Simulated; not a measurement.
Compare A (`CNC1C=N1`) with its isomer B (`CC1N=C1N`).

Gas-phase electronic energies from the program, PBE0-D4/def2-TZVP geometries. CCSD(T)/CBS is the MP2 limit (def2-TZVPP, def2-QZVPP) plus CCSD(T) − MP2 in def2-TZVPP, frozen cores. Functionals use def2-TZVPP. B3LYP here is the variant with VWN-RPA as its local correlation; programs differ in this. Each species was taken in one conformer, which may not be the lowest.

Task: Which is lower in electronic energy at CCSD(T)/CBS, and by how much? (Best estimate.)

Result: the program gave: B, by 18.3 kcal/mol.

Task: Give E(B) − E(A) in kcal/mol with PBE0-D4, B3LYP-D4, B3LYP, CCSD/def2-TZVPP, CCSD(T)/def2-TZVPP, HF/def2-TZVPP, ωB97M-V. (An estimate is asked.)

Result: Computed: PBE0-D4 -21.6, B3LYP-D4 -20.4, B3LYP -20.5, CCSD/def2-TZVPP -18.3, CCSD(T)/def2-TZVPP -18.2, HF/def2-TZVPP -19.6, ωB97M-V -19.6. None reverses the order clearly.

Largest T1 diagnostic: 0.012.

Wall times of runs on species here (11 atoms): PBE0-D4/def2-TZVPP single point (2 runs), 3.3 to 3.4 s each; CCSD(T)/def2-TZVPP single point (2 runs), 1.7 to 2.9 min each. They ran on 4 threads of Arm Neoverse N1 or Intel Xeon Platinum 8259CL. The hosts were shared, and the program was a development build.
